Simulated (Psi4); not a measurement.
**U-wB97X-D/3-21G (sweep point 2) run of NH2 (SMILES [NH2])**

Aim: the vertical ionisation energy of NH2 at U-wB97X-D/3-21G (sweep point 2), from 2 runs. 

The calculation is run with Psi4 1.11.

### 1 The molecule

NH2: 3 atoms, total charge 0, spin state doublet. SMILES: `[NH2]`. Geometry: relaxed at GFN2-xTB.

Bond lengths: N1–H2 1.014 Å, N1–H3 1.014 Å. Angles: H2–N1–H3 110.0°.

### 2 The energy at U-wB97X-D/3-21G (sweep point 2)

Contents of job.dat:

```
memory 1.6 GB

molecule geom {
  0 2
  N      0.307180    -0.182210     0.151440
  H      0.155580     0.820260     0.174790
  H     -0.462760    -0.638040    -0.326220
  units angstrom
  symmetry c1
}

set reference uks
set puream true
set scf_type pk
set dft_radial_points 99
set dft_spherical_points 590
set maxiter 150

energy_value = energy("wb97x-d/3-21G")
print_variables()
```

Command:

```
psi4 -i job.dat -o job.out -n 1
```

job.out:

```text
[...]
  Running in c1 symmetry.
[...]
  Nuclear repulsion =    7.623248640330202
[...]
  Multiplicity = 2
[...]
  Nalpha       = 5
  Nbeta        = 4
[...]
    Number of basis functions: 13
[...]
   @UKS iter   1:   -55.49040701736940   -4.50812e-01   2.39701e-02 DIIS/ADIIS
[...]
   @UKS iter   8:   -55.53565539157544   -1.17571e-09   1.57969e-07 DIIS
[...]
   @S^2 Observed:                7.521629193E-01
[...]
    Orbital Energies [Eh]
    ---------------------
    Alpha Occupied:
       1A    -14.364899     2A     -0.948403     3A     -0.564559
       4A     -0.373251     5A     -0.363005
    Alpha Virtual:
       6A      0.204405     7A      0.286318     8A      1.016206
       9A      1.044182    10A      1.125250    11A      1.211550
      12A      1.339094    13A      2.170452
    Beta Occupied:
       1A    -14.349371     2A     -0.890412     3A     -0.548096
[...]
  @UKS Final Energy:   -55.53565539157544
   => Energetics <=
    Nuclear Repulsion Energy =              7.6232486403302024
    One-Electron Energy =                 -90.0527026794212020
    Two-Electron Energy =                  32.1046178741933801
    DFT Exchange-Correlation Energy =      -5.2107733545459336
    Empirical Dispersion Energy =          -0.0000458721318878
    VV10 Nonlocal Energy =                  0.0000000000000000
    Total Energy =                        -55.5356553915754390
[...]
 Multipole Moments:
 ------------------------------------------------------------------------------------
     Multipole            Electronic (a.u.)      Nuclear  (a.u.)        Total (a.u.)
 ------------------------------------------------------------------------------------
 L = 1.  Multiply by 2.5417464519 to convert [e a0] to [Debye]
 Dipole X            :          0.0772492           -0.8411302           -0.7638810
 Dipole Y            :         -0.0412119            0.4500467            0.4088349
 Dipole Z            :         -0.0000000            0.0000000           -0.0000000
 Magnitude           :                                                    0.8664065
[...]
```

Run time: 3 s. Hardware: 1 thread of Intel Xeon 6975P-C (Granite Rapids), shared host; peak memory 0.26 GiB.

### 3 The singlet cation, same level

Contents of calc.dat:

```
memory 1600 MB

molecule {
  1 1
  N      0.307180    -0.182210     0.151440
  H      0.155580     0.820260     0.174790
  H     -0.462760    -0.638040    -0.326220
  units angstrom
  symmetry c1
}

set puream true
set scf_type pk
set dft_radial_points 99
set dft_spherical_points 590

energy("wb97x-d/3-21G")
```

Command:

```
psi4 -i calc.dat -o calc.out -n 1
```

calc.out, shortened:

```text
[...]
  Running in c1 symmetry.
[...]
  Nuclear repulsion =    7.623248640330202
[...]
  Multiplicity = 1
[...]
  Nalpha       = 4
  Nbeta        = 4
[...]
    Number of basis functions: 13
[...]
   @RKS iter   1:   -55.06507338333542   -2.54787e-02   1.32905e-02 ADIIS/DIIS
[...]
   @RKS iter   6:   -55.08396219142346   -1.33718e-08   9.92632e-07 DIIS
[...]
    Orbital Energies [Eh]
    ---------------------
    Doubly Occupied:
       1A    -14.929842     2A     -1.394912     3A     -1.011476
       4A     -0.815991
[...]
  @RKS Final Energy:   -55.08396219142346
   => Energetics <=
    Nuclear Repulsion Energy =              7.6232486403302024
    One-Electron Energy =                 -85.7187531007962207
    Two-Electron Energy =                  27.9829728214286000
    DFT Exchange-Correlation Energy =      -4.9713846802541530
    Empirical Dispersion Energy =          -0.0000458721318878
    VV10 Nonlocal Energy =                  0.0000000000000000
    Total Energy =                        -55.0839621914234527
[...]
 Multipole Moments:
 ------------------------------------------------------------------------------------
     Multipole            Electronic (a.u.)      Nuclear  (a.u.)        Total (a.u.)
 ------------------------------------------------------------------------------------
 L = 1.  Multiply by 2.5417464519 to convert [e a0] to [Debye]
 Dipole X            :         -0.0807212           -0.8411302           -0.9218513
 Dipole Y            :          0.0432201            0.4500467            0.4932668
 Dipole Z            :         -0.0000000            0.0000000           -0.0000000
 Magnitude           :                                                    1.0455248
[...]
```

Run time: 2.8 s. Hardware: 1 thread of Intel Xeon 6975P-C (Granite Rapids), shared host; peak memory 0.27 GiB.

### 4 Outcome

At U-wB97X-D/3-21G (sweep point 2):

| quantity | value |
| --- | --- |
| doublet NH2: total energy | -55.53566 Eh |
| doublet NH2: dipole moment | 2.20 D |
| doublet NH2: HOMO energy (highest over α and β) | -9.03 eV |
| doublet NH2: LUMO energy (lowest over α and β) | 0.35 eV |
| doublet NH2: dispersion energy | -0.12 kJ/mol |
| doublet NH2: ⟨S²⟩ | 0.752 |
| singlet cation: total energy | -55.08396 Eh |
| singlet cation: HOMO energy | -22.20 eV |
| singlet cation: LUMO energy | -14.17 eV |
| singlet cation: HOMO–LUMO gap | 8.04 eV |
| singlet cation: dispersion energy | -0.12 kJ/mol |
| vertical ionisation energy (to the singlet cation) | 12.291 eV |

Removing an electron at fixed nuclei costs 12.29 eV (283 kcal/mol). Only the singlet of the ionised species was computed; a triplet could lie lower.
